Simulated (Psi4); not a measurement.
# HOF (hypofluorous acid): r2SCAN/def2-SVP (ints tolerance 1e-10, sweep point 5)

Aim: the vertical ionisation energy of HOF (hypofluorous acid) at r2SCAN/def2-SVP (ints tolerance 1e-10, sweep point 5), from 2 runs. 

Program for the calculation: Psi4 1.11.

4 further runs of the same task are left out: 4 set aside as unsound or not needed.

## (1) The structure to begin with

HOF has 3 atoms, charge 0, and is taken as a singlet. SMILES: `OF`. The shape is that of a GFN2-xTB optimisation.

Bond lengths: O1–F2 1.386 Å, O1–H3 0.971 Å. Angles: F2–O1–H3 102.3°.

## (2) The energy at r2SCAN/def2-SVP (ints tolerance 1e-10, sweep point 5)

File fho.in:

```
memory 1600 MB

molecule system {
  0 1
  O      0.414430    -0.197140     0.208800
  F     -0.212000     1.020440    -0.004820
  H     -0.202430    -0.823300    -0.203980
  symmetry c1
}

set basis def2-SVP
set puream true
set scf_type direct
set dft_radial_points 99
set dft_spherical_points 590
set ints_tolerance 1e-10
set maxiter 60

result = energy("r2scan")
```

Launch:

```bash
$ psi4 -i fho.in -o fho.out -n 1
```

fho.out:

```text
Psi4 1.11 release

   => Loading Basis Set <=

    Name: DEF2-SVP
    Role: ORBITAL
    Keyword: BASIS

         ---------------------------------------------------------
                                   SCF
                              RKS Reference
                        1 Threads,   1525 MiB Core
         ---------------------------------------------------------

  ==> Geometry <==

    Molecular point group: c1
    Full point group: Cs

    Geometry (in Angstrom), charge = 0, multiplicity = 1:

       Center              X                  Y                   Z               Mass
    ------------   -----------------  -----------------  -----------------  -----------------
         O            0.364383550848    -0.627936373808    -0.000000000000    15.994914619570
         F           -0.286865475239     0.595347653604     0.000000000000    18.998403162730
         H           -0.375360623551    -1.257029761186     0.000000000000     1.007825032230

  Running in c1 symmetry.

  Rotational constants: A =     20.21354  B =      0.95628  C =      0.91309 [cm^-1]
  Rotational constants: A = 605986.68350  B =  28668.64309  C =  27373.62348 [MHz]
  Nuclear repulsion =   34.420598141556617

  Charge       = 0
  Multiplicity = 1
  Electrons    = 18
  Nalpha       = 9
  Nbeta        = 9

  ==> Algorithm <==

  SCF Algorithm Type is DIRECT.
  DIIS enabled.
  MOM disabled.
  Fractional occupation disabled.
  Guess Type is SAD.
  Energy threshold   = 1.00e-06
  Density threshold  = 1.00e-06
  Integral threshold = 1.00e-10

  ==> Primary Basis <==

  Basis Set: DEF2-SVP
    Blend: DEF2-SVP
    Number of shells: 15
    Number of basis functions: 33
    Number of Cartesian functions: 35
    Spherical Harmonics?: true
    Max angular momentum: 2

  ==> DFT Potential <==

   => LibXC <=

    Version 7.1.2

   => Composite Functional: R2SCAN <=

    r2SCAN Meta-GGA XC Functional  (0.1021/acs.jpclett.0c02405)

    Deriv               =              1
    GGA                 =           TRUE
    Meta                =           TRUE

    Exchange Hybrid     =          FALSE
    MP2 Hybrid          =          FALSE

   => Exchange Functionals <=

    1.0000   XC_MGGA_X_R2SCAN

   => Correlation Functionals <=

    1.0000   XC_MGGA_C_R2SCAN

   => LibXC Density Thresholds  <==

    XC_MGGA_C_R2SCAN:  1.00E-15
    XC_MGGA_X_R2SCAN:  1.00E-11

   => Molecular Quadrature <=

    Radial Scheme          =       TREUTLER
    Pruning Scheme         =           NONE
    Nuclear Scheme         =       TREUTLER

    Blocking Scheme        =         OCTREE
    BS radius alpha        =              1
    Pruning alpha          =              1
    Radial Points          =             99
    Spherical Points       =            590
    Total Points           =         169978
    Total Blocks           =           1321
    Max Points             =            256
    Max Functions          =             33
    Weights Tolerance      =       1.00E-15

   => Loading Basis Set <=

    Name: (DEF2-SVP AUX)
    Role: JKFIT
    Keyword: DF_BASIS_SCF

  Starting with a DF guess...

  ==> Integral Setup <==

  DFHelper Memory: AOs need 0.002 GiB; user supplied 0.745 GiB.
  SCF_SUBTYPE=INCORE selected. In-core MEM_DF algorithm will be used.
  Using in-core AOs.

  ==> MemDFJK: Density-Fitted J/K Matrices <==

    J tasked:                   Yes
    K tasked:                    No
    wK tasked:                   No
    Memory [MiB]:               763
    Algorithm:                 Core
    Schwarz Cutoff:           1E-10
    Mask sparsity (%):       0.1837
    Fitting Condition:        1E-10

   => Auxiliary Basis Set <=

  Basis Set: (DEF2-SVP AUX)
    Blend: DEF2-UNIVERSAL-JKFIT
    Number of shells: 56
    Number of basis functions: 172
    Number of Cartesian functions: 206
    Spherical Harmonics?: true
    Max angular momentum: 4

  Cached 100.0% of DFT collocation blocks in 0.372 [GiB].

  Minimum eigenvalue in the overlap matrix is 2.8216760920E-02.
  Reciprocal condition number of the overlap matrix is 8.2694566839E-03.
    Using symmetric orthogonalization.

  ==> Pre-Iterations <==

  SCF Guess: Superposition of Atomic Densities via on-the-fly atomic UHF (no occupation information).

   -------------------------
    Irrep   Nso     Nmo
   -------------------------
     A         33      33
   -------------------------
    Total      33      33
   -------------------------

  ==> Iterations <==

                           Total Energy        Delta E     RMS |[F,P]|

   @DF-RKS iter SAD:  -175.03072023769789   -1.75031e+02   0.00000e+00
   @DF-RKS iter   1:  -175.26382889250962   -2.33109e-01   1.07707e-02 ADIIS/DIIS
   @DF-RKS iter   2:  -175.20489427356665    5.89346e-02   1.57648e-02 ADIIS/DIIS
   @DF-RKS iter   3:  -175.30307023703892   -9.81760e-02   4.39132e-03 ADIIS/DIIS
   @DF-RKS iter   4:  -175.30976956505054   -6.69933e-03   9.35406e-04 ADIIS/DIIS
   @DF-RKS iter   5:  -175.31009610823446   -3.26543e-04   1.20105e-04 ADIIS/DIIS
   @DF-RKS iter   6:  -175.31010155300783   -5.44477e-06   5.57918e-06 DIIS
   @DF-RKS iter   7:  -175.31010156449867   -1.14908e-08   1.32220e-06 DIIS
   @DF-RKS iter   8:  -175.31010156522976   -7.31092e-10   1.81402e-07 DIIS

  DF guess converged.

  ==> DirectJK: Integral-Direct J/K Matrices <==

    J tasked:                  Yes
    K tasked:                   No
    wK tasked:                  No
    Integrals threads:           1
    Screening Type:           CSAM
    Screening Cutoff:        1E-10
    Incremental Fock:           No

   @RKS iter   9:  -175.31004271727508   -1.75310e+02   4.81401e-06 DIIS
   @RKS iter  10:  -175.31004272710564   -9.83056e-09   4.07764e-07 DIIS
  Energy and wave function converged.

  ==> Post-Iterations <==

   Electrons on quadrature grid:
      Ntotal   =   18.0000000143 ; deviation = 1.425e-08

    Orbital Energies [Eh]
    ---------------------

    Doubly Occupied:

       1A    -24.524084     2A    -19.052140     3A     -1.199800
       4A     -0.904983     5A     -0.540437     6A     -0.452622
       7A     -0.424639     8A     -0.326241     9A     -0.259890

    Virtual:

      10A     -0.052575    11A      0.064294    12A      0.568635
      13A      0.877571    14A      0.877859    15A      0.886455
      16A      1.061070    17A      1.114744    18A      1.168998
      19A      1.230621    20A      1.411176    21A      1.550350
      22A      1.572007    23A      2.187765    24A      2.414101
      25A      2.543924    26A      2.673897    27A      2.901632
      28A      3.054668    29A      3.068625    30A      3.310088
      31A      3.386482    32A      3.627889    33A      4.099794

    Final Occupation by Irrep:
              A
    DOCC [     9 ]
    NA   [     9 ]
    NB   [     9 ]

  @RKS Final Energy:  -175.31004272710564

   => Energetics <=

    Nuclear Repulsion Energy =             34.4205981415566171
    One-Electron Energy =                -311.6433803040553130
    Two-Electron Energy =                 121.1783212593704349
    DFT Exchange-Correlation Energy =     -19.2655818239773744
    Empirical Dispersion Energy =           0.0000000000000000
    VV10 Nonlocal Energy =                  0.0000000000000000
    Total Energy =                       -175.3100427271056390

Computation Completed

Properties will be evaluated at   0.000000,   0.000000,   0.000000 [a0]

Properties computed using the SCF density matrix

 Multipole Moments:

 ------------------------------------------------------------------------------------
     Multipole            Electronic (a.u.)      Nuclear  (a.u.)        Total (a.u.)
 ------------------------------------------------------------------------------------

 L = 1.  Multiply by 2.5417464519 to convert [e a0] to [Debye]
 Dipole X            :         -0.3770069           -0.0795225           -0.4565294
 Dipole Y            :          1.0961620           -1.7430680           -0.6469060
 Dipole Z            :         -0.0000000            0.0000000           -0.0000000
 Magnitude           :                                                    0.7917742

 ------------------------------------------------------------------------------------

	total time  =          3 seconds =       0.05 minutes

    Psi4 run time: 0:00:03.77
```

It took 4.5 s on 1 thread of AMD EPYC 9R45 (Zen 5), shared host; peak memory 0.59 GiB.

## (3) The doublet cation, same level

File calc.in:

```
memory 1.6 GB

molecule system {
  1 2
  O      0.414430    -0.197140     0.208800
  F     -0.212000     1.020440    -0.004820
  H     -0.202430    -0.823300    -0.203980
  units angstrom
  symmetry c1
}

set globals {
  basis                def2-SVP
  reference            uks
  puream               true
  scf_type             direct
  dft_radial_points    99
  dft_spherical_points 590
  ints_tolerance       1e-10
  maxiter              150
}

E, wfn = energy("r2scan", return_wfn=True)
```

Launch:

```bash
$ psi4 -i calc.in -o calc.out -n 1
```

calc.out:

```text
Psi4 1.11 release

   => Loading Basis Set <=

    Name: DEF2-SVP
    Role: ORBITAL
    Keyword: BASIS

         ---------------------------------------------------------
                                   SCF
                              UKS Reference
                        1 Threads,   1525 MiB Core
         ---------------------------------------------------------

  ==> Geometry <==

    Molecular point group: c1
    Full point group: Cs

    Geometry (in Angstrom), charge = 1, multiplicity = 2:

       Center              X                  Y                   Z               Mass
    ------------   -----------------  -----------------  -----------------  -----------------
         O            0.364383550848    -0.627936373808    -0.000000000000    15.994914619570
         F           -0.286865475239     0.595347653604     0.000000000000    18.998403162730
         H           -0.375360623551    -1.257029761186     0.000000000000     1.007825032230

  Running in c1 symmetry.

  Rotational constants: A =     20.21354  B =      0.95628  C =      0.91309 [cm^-1]
  Rotational constants: A = 605986.68350  B =  28668.64309  C =  27373.62348 [MHz]
  Nuclear repulsion =   34.420598141556617

  Charge       = 1
  Multiplicity = 2
  Electrons    = 17
  Nalpha       = 9
  Nbeta        = 8

  ==> Algorithm <==

  SCF Algorithm Type is DIRECT.
  DIIS enabled.
  MOM disabled.
  Fractional occupation disabled.
  Guess Type is SAD.
  Energy threshold   = 1.00e-06
  Density threshold  = 1.00e-06
  Integral threshold = 1.00e-10

  ==> Primary Basis <==

  Basis Set: DEF2-SVP
    Blend: DEF2-SVP
    Number of shells: 15
    Number of basis functions: 33
    Number of Cartesian functions: 35
    Spherical Harmonics?: true
    Max angular momentum: 2

  ==> DFT Potential <==

   => LibXC <=

    Version 7.1.2

   => Composite Functional: R2SCAN <=

    r2SCAN Meta-GGA XC Functional  (0.1021/acs.jpclett.0c02405)

    Deriv               =              1
    GGA                 =           TRUE
    Meta                =           TRUE

    Exchange Hybrid     =          FALSE
    MP2 Hybrid          =          FALSE

   => Exchange Functionals <=

    1.0000   XC_MGGA_X_R2SCAN

   => Correlation Functionals <=

    1.0000   XC_MGGA_C_R2SCAN

   => LibXC Density Thresholds  <==

    XC_MGGA_C_R2SCAN:  1.00E-15
    XC_MGGA_X_R2SCAN:  1.00E-11

   => Molecular Quadrature <=

    Radial Scheme          =       TREUTLER
    Pruning Scheme         =           NONE
    Nuclear Scheme         =       TREUTLER

    Blocking Scheme        =         OCTREE
    BS radius alpha        =              1
    Pruning alpha          =              1
    Radial Points          =             99
    Spherical Points       =            590
    Total Points           =         169978
    Total Blocks           =           1321
    Max Points             =            256
    Max Functions          =             33
    Weights Tolerance      =       1.00E-15

   => Loading Basis Set <=

    Name: (DEF2-SVP AUX)
    Role: JKFIT
    Keyword: DF_BASIS_SCF

  Starting with a DF guess...

  ==> Integral Setup <==

  DFHelper Memory: AOs need 0.002 GiB; user supplied 0.745 GiB.
  SCF_SUBTYPE=INCORE selected. In-core MEM_DF algorithm will be used.
  Using in-core AOs.

  ==> MemDFJK: Density-Fitted J/K Matrices <==

    J tasked:                   Yes
    K tasked:                    No
    wK tasked:                   No
    Memory [MiB]:               763
    Algorithm:                 Core
    Schwarz Cutoff:           1E-10
    Mask sparsity (%):       0.1837
    Fitting Condition:        1E-10

   => Auxiliary Basis Set <=

  Basis Set: (DEF2-SVP AUX)
    Blend: DEF2-UNIVERSAL-JKFIT
    Number of shells: 56
    Number of basis functions: 172
    Number of Cartesian functions: 206
    Spherical Harmonics?: true
    Max angular momentum: 4

  Cached 100.0% of DFT collocation blocks in 0.372 [GiB].

  Minimum eigenvalue in the overlap matrix is 2.8216760920E-02.
  Reciprocal condition number of the overlap matrix is 8.2694566839E-03.
    Using symmetric orthogonalization.

  ==> Pre-Iterations <==

  SCF Guess: Superposition of Atomic Densities via on-the-fly atomic UHF (no occupation information).

   -------------------------
    Irrep   Nso     Nmo
   -------------------------
     A         33      33
   -------------------------
    Total      33      33
   -------------------------

  ==> Iterations <==

                           Total Energy        Delta E     RMS |[F,P]|

   @DF-UKS iter SAD:  -175.03072023769789   -1.75031e+02   0.00000e+00
   @DF-UKS iter   1:  -174.81152536361498    2.19195e-01   9.92402e-03 DIIS/ADIIS
   @DF-UKS iter   2:  -174.60904411008988    2.02481e-01   2.42152e-02 DIIS/ADIIS
   @DF-UKS iter   3:  -174.84335993206219   -2.34316e-01   4.47742e-03 DIIS/ADIIS
   @DF-UKS iter   4:  -174.85035457738775   -6.99465e-03   1.99268e-03 DIIS/ADIIS
   @DF-UKS iter   5:  -174.85187452408206   -1.51995e-03   4.91876e-04 DIIS/ADIIS
   @DF-UKS iter   6:  -174.85195785963555   -8.33356e-05   2.51527e-04 DIIS/ADIIS
   @DF-UKS iter   7:  -174.85198697490296   -2.91153e-05   2.56877e-05 DIIS
   @DF-UKS iter   8:  -174.85198767377005   -6.98867e-07   9.09743e-06 DIIS
   @DF-UKS iter   9:  -174.85198784221387   -1.68444e-07   5.06198e-06 DIIS
   @DF-UKS iter  10:  -174.85198786391882   -2.17049e-08   8.38295e-07 DIIS

  DF guess converged.

  ==> DirectJK: Integral-Direct J/K Matrices <==

    J tasked:                  Yes
    K tasked:                   No
    wK tasked:                  No
    Integrals threads:           1
    Screening Type:           CSAM
    Screening Cutoff:        1E-10
    Incremental Fock:           No

   @UKS iter  11:  -174.85192764913646   -1.74852e+02   4.97073e-06 DIIS
   @UKS iter  12:  -174.85192765974460   -1.06081e-08   9.42157e-07 DIIS
  Energy and wave function converged.

  ==> Post-Iterations <==

   Electrons on quadrature grid:
      Nalpha   =    9.0000000058 ; deviation = 5.781e-09
      Nbeta    =    8.0000000067 ; deviation = 6.734e-09
      Ntotal   =   17.0000000125 ; deviation = 1.251e-08

   @Spin Contamination Metric:   3.432139014E-03
   @S^2 Expected:                7.500000000E-01
   @S^2 Observed:                7.534321390E-01
   @S   Expected:                5.000000000E-01
   @S   Observed:                5.000000000E-01

    Orbital Energies [Eh]
    ---------------------

    Alpha Occupied:

       1A    -25.006041     2A    -19.586154     3A     -1.664613
       4A     -1.379930     5A     -0.986703     6A     -0.911160
       7A     -0.899441     8A     -0.768276     9A     -0.764970

    Alpha Virtual:

      10A     -0.517776    11A     -0.253532    12A      0.223859
      13A      0.441172    14A      0.492350    15A      0.499892
      16A      0.679784    17A      0.755095    18A      0.773112
      19A      0.849502    20A      1.026260    21A      1.168750
      22A      1.184967    23A      1.793838    24A      1.917994
      25A      2.062520    26A      2.239645    27A      2.422205
      28A      2.609633    29A      2.618610    30A      2.838516
      31A      2.946343    32A      3.182051    33A      3.651868

    Beta Occupied:

       1A    -24.993905     2A    -19.560634     3A     -1.637602
       4A     -1.331792     5A     -0.972445     6A     -0.880803
       7A     -0.824822     8A     -0.749340

    Beta Virtual:

       9A     -0.648530    10A     -0.492143    11A     -0.246385
      12A      0.230223    13A      0.505252    14A      0.512459
      15A      0.533782    16A      0.703506    17A      0.762122
      18A      0.819423    19A      0.865707    20A      1.036344
      21A      1.179437    22A      1.192379    23A      1.799300
      24A      1.988503    25A      2.119719    26A      2.250561
      27A      2.484609    28A      2.648366    29A      2.658804
      30A      2.898953    31A      2.958543    32A      3.216756
      33A      3.678612

    Final Occupation by Irrep:
              A
    DOCC [     8 ]
    SOCC [     1 ]
    NA   [     9 ]
    NB   [     8 ]

  @UKS Final Energy:  -174.85192765974460

   => Energetics <=

    Nuclear Repulsion Energy =             34.4205981415566171
    One-Electron Energy =                -303.4839988760991787
    Two-Electron Energy =                 112.9927895759900309
    DFT Exchange-Correlation Energy =     -18.7813165011920979
    Empirical Dispersion Energy =           0.0000000000000000
    VV10 Nonlocal Energy =                  0.0000000000000000
    Total Energy =                       -174.8519276597446037

  UHF NO Occupations:
  HONO-2 :    7  A 1.9993884
  HONO-1 :    8  A 1.9992437
  HONO-0 :    9  A 1.0000000
  LUNO+0 :   10  A 0.0007563
  LUNO+1 :   11  A 0.0006116
  LUNO+2 :   12  A 0.0002291
  LUNO+3 :   13  A 0.0000735

Computation Completed

Properties will be evaluated at   0.000000,   0.000000,   0.000000 [a0]

Properties computed using the SCF density matrix

 Multipole Moments:

 ------------------------------------------------------------------------------------
     Multipole            Electronic (a.u.)      Nuclear  (a.u.)        Total (a.u.)
 ------------------------------------------------------------------------------------

 L = 1.  Multiply by 2.5417464519 to convert [e a0] to [Debye]
 Dipole X            :         -0.2786136           -0.0795225           -0.3581361
 Dipole Y            :          0.5775830           -1.7430680           -1.1654850
 Dipole Z            :         -0.0000000            0.0000000           -0.0000000
 Magnitude           :                                                    1.2192690

 ------------------------------------------------------------------------------------

	total time  =          7 seconds =       0.12 minutes

    Psi4 run time: 0:00:06.61
```

Wall time 7.5 s (1 thread of AMD EPYC 9R45 (Zen 5), shared host); peak memory 0.59 GiB.

## (4) What came out

Level: r2SCAN/def2-SVP (ints tolerance 1e-10, sweep point 5).

| quantity | value |
| --- | --- |
| singlet HOF: total energy | -175.31004 Eh |
| singlet HOF: dipole moment | 2.01 D |
| singlet HOF: HOMO energy | -7.07 eV |
| singlet HOF: LUMO energy | -1.43 eV |
| singlet HOF: HOMO–LUMO gap | 5.64 eV |
| doublet cation: total energy | -174.85193 Eh |
| doublet cation: HOMO energy (highest over α and β) | -20.39 eV |
| doublet cation: LUMO energy (lowest over α and β) | -17.65 eV |
| doublet cation: ⟨S²⟩ | 0.753 |
| vertical ionisation energy (to the doublet cation) | 12.466 eV |

**Reading.** The vertical ionisation energy comes to 12.47 eV (287 kcal/mol). The negative HOMO energy of the first species, 7.07 eV, lies 5.39 eV below that difference.
